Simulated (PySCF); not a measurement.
# [SiH3]+ (SMILES [SiH3+]) at 6 levels

Aim: a comparison of 6 runs (MP2/6-31G*, BCCD(T)/6-31G*, CCSDT(Q)/6-31G*, CCSDT/6-31G*, QCISD(T)/6-31G*, CCSD(T)/6-31G*) of [SiH3]+. Input form: a Python script.

Program for the calculation: PySCF 2.14.0.

4 further runs of the same task are left out: 4 set aside as unsound or not needed.

### 1 The system as given

The species is [SiH3]+ (4 atoms), meant as a singlet with charge +1. SMILES: `[SiH3+]`. The shape is that of a PBE0-D4/def2-TZVP optimisation.

Bond lengths: Si1–H2 1.472 Å, Si1–H3 1.472 Å, Si1–H4 1.472 Å. Angles: H2–Si1–H3 120.0°, H2–Si1–H4 120.0°, H3–Si1–H4 120.0°.

### 2 The energy at MP2/6-31G(d) (spherical functions) (run 1)

The input, calc.py:

```python
# [SiH3+]
from pyscf import gto, scf, mp

mol = gto.Mole()
mol.atom = [
    ('Si', (-0.000000, -0.000000, 0.000000)),
    ('H', (0.686900, 0.675400, 1.113000)),
    ('H', (-0.118400, -1.467200, -0.009900)),
    ('H', (-0.568500, 0.791700, -1.103100)),
]
mol.charge = 1
mol.max_memory = 1860
mol.basis = '6-31g*'
mol.verbose = 3
mol.build()

myscf = scf.RHF(mol)
myscf.conv_tol = 1e-10
myscf.kernel()
if not myscf.converged:
    myscf = myscf.newton().run(myscf.mo_coeff, myscf.mo_occ)

pt = mp.MP2(myscf, frozen=5).run()
e_final = pt.e_tot
print('E = %.10f Eh' % e_final)
```

On the command line:

```
OMP_NUM_THREADS=1 python calc.py
```

Log:

```text
converged SCF energy = -290.327583428322
E(RMP2) = -290.390031016701  E_corr = -0.0624475883796066
E(SCS-RMP2) = -290.398212053829  E_corr = -0.0706286255069295
E = -290.3900310167 Eh
```

Run time: 0.85 s. Hardware: 1 thread of Arm Neoverse V1, shared host; peak memory 0.12 GiB.

### 3 A single-point energy at BCCD(T)/6-31G(d) (spherical functions) (run 2)

The input, calc.py:

```python
from pyscf import gto, cc
from pyscf.cc.bccd import bccd_kernel_

system = gto.M(
    atom='Si -0.000000 -0.000000 0.000000; H 0.686900 0.675400 1.113000; H -0.118400 -1.467200 -0.009900; H -0.568500 0.791700 -1.103100',
    spin=0,
    max_memory=1860,
    verbose=3,
    basis='6-31g*',
    charge=1,
)

mf = system.RHF()
mf.conv_tol = 1e-10
mf.kernel()
if not mf.converged:
    mf = mf.newton().run(mf.mo_coeff, mf.mo_occ)

mycc = cc.CCSD(mf, frozen=5).run()
mycc = bccd_kernel_(mycc, diis=True)
e_t = mycc.ccsd_t()
etot = mycc.e_tot + e_t
print('Final energy', etot)
```

On the command line:

```
OMP_NUM_THREADS=1 python calc.py
```

Log:

```text
converged SCF energy = -290.327583428322
E(CCSD) = -290.4104436407491  E_corr = -0.08286021242742776
BCCD loop starts.

[... 19 lines left out ...]
CCSD converged
[... 21 lines left out ...]
CCSD converged
[... 19 lines left out ...]
CCSD converged
[... 3 lines left out ...]
Final energy -290.4117672595197
```

Run time: 1.1 s. Hardware: 1 thread of Arm Neoverse V1, shared host; peak memory 0.12 GiB.

Run 3 isn't shown in full; the table further down has it.

### 4 The energy at CCSDT/6-31G(d) (spherical functions) (run 4)

The input, input.xyz:

```xyz
4
H3Si
Si     0.000000     0.000000     0.000000
H      0.686900     0.675400     1.113000
H     -0.118400    -1.467200    -0.009900
H     -0.568500     0.791700    -1.103100
```

The input, calc.py:

```python
# [SiH3+]
from pyscf import gto, scf, cc

mol = gto.M(
    atom='input.xyz',
    basis='6-31g*',
    max_memory=1860,
    charge=1,
    verbose=3,
    spin=0,
)

calc0 = scf.RHF(mol)
calc0.conv_tol = 1e-10
calc0.kernel()
if not calc0.converged:
    calc0 = calc0.newton().run(calc0.mo_coeff, calc0.mo_occ)

mycc = cc.CCSDT(calc0, frozen=5)
mycc.kernel()
etot = mycc.e_tot
print('E = %.10f Eh' % etot)
```

On the command line:

```
OMP_NUM_THREADS=1 python calc.py
```

Log:

```text
converged SCF energy = -290.327583428322
_make_eris_incore_RCCSDT

WARN: A large `blksize` is being used, which may cause large memory consumption
      for storing contraction intermediates. If memory is sufficient, consider using
      `pyscf.cc.rccsdt_highm.RCCSDT` instead.

WARN: A large `blksize_oovv` is being used, which may cause large memory consumption
      for storing contraction intermediates. If memory is sufficient, consider using
      `pyscf.cc.rccsdt_highm.RCCSDT` instead.

WARN: A large `blksize_oooo` is being used, which may cause large memory consumption
      for storing contraction intermediates. If memory is sufficient, consider using
      `pyscf.cc.rccsdt_highm.RCCSDT` instead.

RCCSDT converged
E(RCCSDT) = -290.4122290069508   E_corr = -0.08464557862922088
E_corr(same-spin) = -0.0062855846043217
E_corr(oppo-spin) = -0.0783599940248992
E = -290.4122290070 Eh
```

It took 1.5 s on 1 thread of Arm Neoverse V1, shared host; peak memory 0.11 GiB.

Run 5 isn't shown in full; the table further down has it.

### 5 A single-point energy at CCSD(T)/6-31G(d) (spherical functions) (run 6)

The input, geometry.xyz:

```xyz
4
H3Si
Si     0.000000     0.000000     0.000000
H      0.686900     0.675400     1.113000
H     -0.118400    -1.467200    -0.009900
H     -0.568500     0.791700    -1.103100
```

The input, calc.py:

```python
from pyscf import gto, scf, cc

molecule = gto.M(
    atom='geometry.xyz',
    spin=0,
    basis='6-31g*',
    verbose=3,
    charge=1,
    max_memory=1860,
)

mf = scf.RHF(molecule)
mf.conv_tol = 1e-10
mf.kernel()
if not mf.converged:
    mf = mf.newton().run(mf.mo_coeff, mf.mo_occ)

mycc = cc.CCSD(mf, frozen=5)
mycc.kernel()
e_t = mycc.ccsd_t()
e_tot = mycc.e_tot + e_t
print('Final energy', e_tot)
```

On the command line:

```
OMP_NUM_THREADS=1 python calc.py
```

Log:

```text
converged SCF energy = -290.327583428322
E(CCSD) = -290.4104436407491  E_corr = -0.08286021242742776
CCSD(T) correction = -0.00131603420307913
Final energy -290.4117596749521
```

Wall time 0.81 s (1 thread of Arm Neoverse V1, shared host); peak memory 0.1 GiB.

### 6 The series

```csv
run,level,energy (Eh),HOMO energy (eV),LUMO energy (eV),HOMO–LUMO gap (eV),wall time
1,MP2/6-31G* (spherical functions),-290.390031,-21.11,-6.67,14.44,0.85 s
2,BCCD(T)/6-31G* (spherical functions),-290.411767,–,–,–,1.1 s
3,CCSDT(Q)/6-31G* (spherical functions),-290.412262,-21.11,-6.67,14.44,1.8 s
4,CCSDT/6-31G* (spherical functions),-290.412229,-21.11,-6.67,14.44,1.5 s
5,QCISD(T)/6-31G* (spherical functions),-290.411779,-21.11,-6.67,14.44,0.93 s
6,CCSD(T)/6-31G* (spherical functions),-290.411760,-21.11,-6.67,14.44,0.81 s
```

### 7 Outcome

| quantity | value |
| --- | --- |
| run 6: total energy | -290.41176 Eh |
| run 6: HOMO energy (Hartree–Fock orbitals) | -21.11 eV |
| run 6: LUMO energy (Hartree–Fock orbitals) | -6.67 eV |
| run 6: HOMO–LUMO gap (Hartree–Fock orbitals) | 14.44 eV |
| run 6: correlation energy (5 core orbitals frozen) | -84.2 mEh |
| run 6: (T) correction | -1.32 mEh |
| run 6: T1 diagnostic | 0.011 |

All runs together took 7 s, the longest 1.8 s.
